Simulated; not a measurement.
Compare A (`c1cocn1`) with its isomer B (`CC(=O)C#N`).

Computed with an electronic-structure code on PBE0-D4/def2-TZVP structures; ΔE is electronic, products minus reactants. CCSD(T)/CBS is the MP2 limit (def2-TZVPP, def2-QZVPP) plus CCSD(T) − MP2 in def2-TZVPP, frozen cores. This one scheme is used for every species. DFT in def2-TZVPP.

A:

Z-matrix (Å, degrees):
```
C
N 1 1.382
C 1 1.348 2 109.0
H 1 1.078 2 122.1 3 -180.0
C 2 1.285 1 104.2 3 0.0
O 3 1.358 1 107.9 2 -0.0
H 3 1.076 1 135.2 2 -180.0
H 5 1.079 2 128.4 1 -180.0
```

B:

```xyz
8

C    -0.8523    0.1646    0.4409
C     0.3577    0.4305   -0.3914
O     0.6035    1.4560   -0.9617
C     1.3017   -0.7035   -0.4864
N     2.0231   -1.5969   -0.5479
H    -1.3970   -0.6922    0.0341
H    -1.4884    1.0473    0.4565
H    -0.5482   -0.1058    1.4559
```

Which is lower in electronic energy at CCSD(T)/CBS, and by how much? (Estimate.)

The calculation gave: A, by 2.9 kcal/mol.

Give E(B) − E(A) in kcal/mol with ωB97M-V, PBE0-D4, MP2/def2-TZVPP, CCSD/def2-TZVPP, PBE-D4, CCSD(T)/def2-TZVPP, CCSD(T)/def2-SVP. (Estimate.)

The program gave: ωB97M-V 4.6, PBE0-D4 9.4, MP2/def2-TZVPP 2.4, CCSD/def2-TZVPP -0.1, PBE-D4 7.5, CCSD(T)/def2-TZVPP 1.1, CCSD(T)/def2-SVP -0.8. The order is the other way round with CCSD(T)/def2-SVP.

Does the order hold for the free energy at 298.15 K (harmonic terms from PBE0-D4)? (Best estimate.)

Computed: No: G(B) − G(A) = -1.3 kcal/mol.

Largest T1 diagnostic: 0.015.

At CCSD(T), def2-SVP lies −3.6 kcal/mol from the extrapolated value and def2-TZVPP −1.8 kcal/mol. The D4 term adds +0.8 kcal/mol with B3LYP and +0.3 kcal/mol with PBE0; it sums over pairs of atoms, weighted by their polarisabilities, and B3LYP, whose exchange is more repulsive, gets the larger term.

B3LYP here is the variant with VWN-RPA as its local correlation; programs differ in this.

Wall times of runs on species here (8 atoms): PBE-D4/def2-TZVPP single point (2 runs), 2 to 2.7 s each on 2 threads; B97M-V/def2-TZVPP single point (2 runs), 6 to 10 s each on 2 threads; PBE0-D4/def2-TZVP relaxation (2 runs), 15 to 20 s each on 2 threads, plus one NVIDIA H100 GPU for one of the runs; PBE0-D4/def2-TZVP vibrational analysis (2 runs), 73 s to 1.9 min each on 2 threads, plus one NVIDIA H100 GPU for one of the runs. The processor was AMD EPYC 7R13 (where recorded). Some hosts and some GPUs were shared, and the program was a development build.
